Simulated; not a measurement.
**A rate constant, worked out**

An elementary step of BNH₆S, closed shell (BH₃S ([BH2][SH]) + NH₃ → BNH₄ ([BH2][NH2]) + H₂S; B–S, H–N broken or loosened, B–N, S–H formed or tightened). The start structure is the complex of the reactants, bound by 0.88 eV, and the electronic barrier above it is 1.379 eV by CCSD(T) at an estimated basis limit (MP2 extrapolated from triple and quadruple zeta, plus CCSD(T) − MP2 in triple zeta). Program: an electronic-structure code. Basis: def2-TZVPP and def2-QZVPP. Cores are frozen in the correlated methods. Extrapolation: Hartree–Fock as exp(−7.88 √X), correlation as X^−2.97. Harmonic wavenumbers at PBE0-D4/def2-TZVP, in cm⁻¹:

Start: 185, 273, 298, 594, 625, 688, 722, 851, 954, 1091, 1135, 1172, 1338, 1641, 1656, 2495, 2549, 2702, 3459, 3573, 3579.

Saddle: 1004i, 244, 312, 457, 496, 569, 715, 739, 858, 951, 1033, 1120, 1201, 1287, 1501, 1609, 2550, 2628, 2715, 3567, 3660.

(1) Work out the transition-state-theory rate constant at 600 K from these numbers alone (harmonic vibrations; rotation, path degeneracy and anharmonicity left out), and the Wigner tunnelling factor. Use 1 cm⁻¹ = 1.2398 × 10⁻⁴ eV and k_B = 8.617 × 10⁻⁵ eV/K.

No T1 diagnostic of these runs exceeds 0.012.

Results:

(1) Zero-point energies, half the sums: start 31580/2 cm⁻¹ = 1.9577 eV; saddle, real modes only, 28212/2 cm⁻¹ = 1.7489 eV.
Barrier with zero-point energy: 1.379 + 1.7489 − 1.9577 = 1.1702 eV.
k_BT = 0.05170 eV, so the barrier is 22.63 k_BT.
Vibrational partition functions from the zero-point level, ln q = −Σ ln(1 − exp(−hν/k_BT)): start 3.907, saddle 3.467.
k = (k_BT/h) exp(ln q‡ − ln q) exp(−E0/k_BT), with log₁₀(k_BT/h in s⁻¹) = 13.10: log₁₀ k = 13.10 + (-0.440 − 22.63)/2.3026 = 3.08, so k ≈ 1 × 10^(3) s⁻¹.
Wigner factor: 1 + (hν‡/k_BT)²/24 = 1 + (2.41)²/24 = 1.24. A change of 1 kcal/mol (0.043 eV) in the barrier would change k by a factor of 2.3 at this temperature.

Labels in which every atom is bracketed show which atoms are joined, not bond orders.

For scale, one of the runs: CCSD(T)/def2-TZVPP, 188 basis functions, launched by `dft run in.yaml --threads 2 --pin off --events-out ev --progress --plain --max-ram 4352MiB`. Time: 43 s of wall clock on 2 CPU threads of an Arm Neoverse V1; the host was shared. Peak host memory: 2 GiB.
